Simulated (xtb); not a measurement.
**triplet C3H4FN: a chain of runs**

Aim: a geometry optimisation (triplet C3H4FN, GFN2-xTB), then vibrational wavenumbers (triplet C3H4FN, GFN2-xTB) of C3H4FN. 

The calculation is run with xtb 6.7.1.

4 further runs of the same task are left out: 4 set aside as unsound or not needed.

## (1) The system as given

The species is C3H4FN (9 atoms), meant as a triplet with charge 0. As SMILES of the parent species, `CC1(F)C=N1`. Geometry: a rough force-field guess. That shape belongs to the parent species and isn't relaxed for this state. The run starts from this shape.

Bond lengths: C1–C2 1.536 Å, C2–F3 1.392 Å, C2–C4 1.339 Å, C2–N5 1.524 Å, C4–N5 1.218 Å, C1–H6 1.021 Å, C1–H7 1.119 Å, C1–H8 1.077 Å, C4–H9 1.124 Å. Some angles: C1–C2–F3 116.6°, C1–C2–C4 124.2°, C1–C2–N5 119.3°, F3–C2–C4 115.8°, F3–C2–N5 113.5°, C4–C2–N5 49.9°, C2–C4–N5 73.0°, C2–N5–C4 57.2°, C2–C1–H6 110.2°, C2–C1–H7 107.5°.

## (2) A geometry optimisation at GFN2-xTB (GBSA methanol) (run 1)

.CHRG

```
0
```

.UHF

```
2
```

coord

```
$coord
      1.828876943413     -0.157603158794      1.121552454965  c
     -0.188216722013      0.290072960130     -0.918406896568  c
      0.672364555142      0.533280712369     -3.391680448478  f
     -2.633900272503     -0.301222344265     -0.654601129570  c
     -2.448896084903      1.969472567085     -0.320308578124  n
      2.874462408168     -1.720973581697      0.690883871163  h
      3.054175362620      1.563748368128      1.190338485902  h
      0.942973336188     -0.285537617431      2.949106590091  h
     -3.934598764083     -1.978732225096     -0.699198666112  h
$end
```

Started as:

```console
$ xtb coord --gbsa methanol --pop --gfn 2 --opt vtight > run.log 2> xtb.err
```

Standard output:

```text
* xtb version 6.7.1
[...]
      * Solvation model:               GBSA
        Solvent                        methanol
[...]
        Solvent mass                       3.2040E+01 g/mol
[...]
          :  # basis functions                  24          :
[...]
          :  # electrons                        28          :
[...]
          :  Hamiltonian                  GFN2-xTB          :
[...]
          :  net charge                          0          :
          :  unpaired electrons                  2          :
[...]
   *** convergence criteria satisfied after 11 iterations ***
[...]
   *** GEOMETRY OPTIMIZATION CONVERGED AFTER 29 ITERATIONS ***
[...]
   *** convergence criteria satisfied after 3 iterations ***
[...]
         ::                     SUMMARY                     ::
         :::::::::::::::::::::::::::::::::::::::::::::::::::::
         :: total energy             -15.926332082240 Eh    ::
         :: total w/o Gsasa/hb       -15.921233564568 Eh    ::
         :: gradient norm              0.000041336354 Eh/a0 ::
         :: HOMO-LUMO gap              5.446148815670 eV    ::
         ::.................................................::
         :: SCC energy               -16.074991234314 Eh    ::
         :: -> isotropic ES            0.027931165558 Eh    ::
         :: -> anisotropic ES         -0.000721429045 Eh    ::
         :: -> anisotropic XC          0.002591315052 Eh    ::
         :: -> dispersion             -0.003907570598 Eh    ::
         :: -> Gsolv                  -0.009853300814 Eh    ::
         ::    -> Gelec               -0.004754783143 Eh    ::
         ::    -> Gsasa               -0.007002031599 Eh    ::
         ::    -> Ghb                 -0.001453415596 Eh    ::
         ::    -> Gshift               0.003356929523 Eh    ::
[...]
        15        1.0000           -0.3167736              -8.6198 (HOMO)
        16                         -0.1166313              -3.1737 (LUMO)
[...]
     #   Z          covCN         q      C6AA      α(0)
     1   6 c        3.754    -0.155    23.556     6.921
     2   6 c        3.634     0.290    16.543     5.853
     3   9 f        0.785    -0.239    11.646     4.031
     4   6 c        2.799    -0.040    28.986     8.820
     5   7 n        1.821    -0.252    27.415     7.758
     6   1 h        0.925     0.111     1.687     2.031
     7   1 h        0.924     0.119     1.623     1.992
     8   1 h        0.925     0.105     1.744     2.065
     9   1 h        0.925     0.062     2.175     2.306
[...]
molecular dipole:
                 x           y           z       tot (Debye)
 q only:        0.813      -0.499       0.853
   full:        0.884      -0.548       0.548       2.987
molecular quadrupole (traceless):
[...]
          | TOTAL ENERGY              -15.926332082240 Eh   |
          | GRADIENT NORM               0.000041336354 Eh/α |
          | HOMO-LUMO GAP               5.446148815670 eV   |
           -------------------------------------------------
[...]
```

Standard error:

```text
normal termination of xtb
```

It took 0.087 s on 1 thread of Intel Xeon 6975P-C (Granite Rapids), shared host.

Step by step:

```tsv
step	energy from the first frame kept (eV)
0	0.0000
2	-1.4683
4	-1.6796
6	-1.8308
8	-2.0055
10	-2.0533
12	-2.0702
14	-2.0768
16	-2.0773
18	-2.0775
20	-2.0778
22	-2.0779
24	-2.0780
26	-2.0780
28	-2.0780
```

After the run. Bond lengths: C1–C2 1.482 Å, C2–F3 1.375 Å, C2–C4 1.602 Å, C2–N5 1.369 Å, C4–N5 1.345 Å, C1–H6 1.090 Å, C1–H7 1.092 Å, C1–H8 1.085 Å, C4–H9 1.082 Å. Some angles: C1–C2–F3 112.2°, C1–C2–C4 120.5°, C1–C2–N5 127.2°, F3–C2–C4 115.1°, F3–C2–N5 116.0°, C4–C2–N5 53.1°, C2–C4–N5 54.5°, C2–N5–C4 72.4°, C2–C1–H6 109.8°, C2–C1–H7 109.5°.

## (3) Multiplicity 3: vibrational wavenumbers at GFN2-xTB (GBSA methanol) (run 2)

input.inp

```
$chrg 0
$spin 2
$end
```

mol.coord

```
$coord
      1.884661658612      0.015949288492      1.125199626386  c
     -0.215995696045      0.460167208608     -0.674292075789  c
      0.569922501926      0.355136230601     -3.149304175734  f
     -2.962183494873     -0.702089947082     -0.150100946079  c
     -2.401520650958      1.774660700897     -0.234741779201  n
      2.785002773428     -1.790723372957      0.714599934027  h
      3.308664779824      1.490937220546      0.898829333917  h
      1.165035053093      0.034336323684      3.045444827924  h
     -3.966346162977     -1.725849075098     -1.607949062183  h
$end
```

Started as:

```console
$ xtb mol.coord --input input.inp --gbsa methanol --pop --hess > run.log
```

Standard output, cut to the lines that bear on the results:

```text
* xtb version 6.7.1
[...]
      * Solvation model:               GBSA
        Solvent                        methanol
[...]
        Solvent mass                       3.2040E+01 g/mol
[...]
          :  # basis functions                  24          :
[...]
          :  # electrons                        28          :
[...]
          :  Hamiltonian                  GFN2-xTB          :
[...]
          :  net charge                          0          :
          :  unpaired electrons                  2          :
[...]
   *** convergence criteria satisfied after 10 iterations ***
[...]
         ::                     SUMMARY                     ::
         :::::::::::::::::::::::::::::::::::::::::::::::::::::
         :: total energy             -15.926332081039 Eh    ::
         :: total w/o Gsasa/hb       -15.921233560873 Eh    ::
         :: gradient norm              0.000045809417 Eh/a0 ::
         :: HOMO-LUMO gap              5.446084047228 eV    ::
         ::.................................................::
         :: SCC energy               -16.074989094887 Eh    ::
         :: -> isotropic ES            0.027928263572 Eh    ::
         :: -> anisotropic ES         -0.000721489096 Eh    ::
         :: -> anisotropic XC          0.002591265406 Eh    ::
         :: -> dispersion             -0.003907557384 Eh    ::
         :: -> Gsolv                  -0.009853193355 Eh    ::
         ::    -> Gelec               -0.004754673188 Eh    ::
         ::    -> Gsasa               -0.007002041832 Eh    ::
         ::    -> Ghb                 -0.001453407857 Eh    ::
         ::    -> Gshift               0.003356929523 Eh    ::
[...]
        15        1.0000           -0.3167747              -8.6199 (HOMO)
        16                         -0.1166342              -3.1738 (LUMO)
[...]
molecular dipole:
                 x           y           z       tot (Debye)
 q only:        0.813      -0.499       0.853
   full:        0.884      -0.548       0.548       2.987
molecular quadrupole (traceless):
[...]
          | TOTAL ENERGY              -15.926332082179 Eh   |
          | TOTAL ENTHALPY            -15.858772440847 Eh   |
          | TOTAL FREE ENERGY         -15.893368605042 Eh   |
          | GRADIENT NORM               0.000043318740 Eh/α |
[...]
```

Standard error:

```text
normal termination of xtb
```

Run time: 0.14 s. Hardware: 1 thread of Intel Xeon 6975P-C (Granite Rapids), shared host.

## (4) Results

```
                                       quantity          value
       run 1, GFN2-xTB: total energy at the end   -15.92633 Eh
                 run 1, GFN2-xTB: dipole moment         2.99 D
   run 1, GFN2-xTB: HOMO energy (partly filled)       -8.62 eV
                   run 1, GFN2-xTB: LUMO energy       -3.17 eV
             run 1, GFN2-xTB: dispersion energy  -10.26 kJ/mol
    run 1, GFN2-xTB: solvent term in the energy   -25.9 kJ/mol
run 1, GFN2-xTB: mean polarisability (D4 model)     41.8 bohr³
                   multiplicity 3: total energy   -15.92633 Eh
                  multiplicity 3: dipole moment         2.99 D
    multiplicity 3: HOMO energy (partly filled)       -8.62 eV
                    multiplicity 3: LUMO energy       -3.17 eV
              multiplicity 3: dispersion energy  -10.26 kJ/mol
     multiplicity 3: solvent term in the energy   -25.9 kJ/mol
 multiplicity 3: mean polarisability (D4 model)     41.8 bohr³
     multiplicity 3: lowest harmonic wavenumber       117 cm⁻¹
    multiplicity 3: highest harmonic wavenumber      3072 cm⁻¹
              multiplicity 3: zero-point energy   160.6 kJ/mol
```

In words: The optimisation (run 1, GFN2-xTB) took 29 steps and changed the energy by -2.078 eV. All 21 modes (multiplicity 3) are real, so the shape is a minimum at this level. Mulliken charges (multiplicity 3) run from -0.25 on N5 to +0.29 on C2.
